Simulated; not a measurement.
Species: C4H6, SMILES `CC#CC` (charge 0, multiplicity 1), formula C$_{4}$H$_{6}$.

Task: How many basis functions does frozen-core CCSD(T)/cc-pVTZ // B3LYP-D3(BJ)/def2-TZVP use, how many core orbitals are frozen, and how many electrons are correlated?

Result: 204 basis functions and 4 frozen orbitals, which leaves 22 correlated electrons. Core time is of the order of seconds.
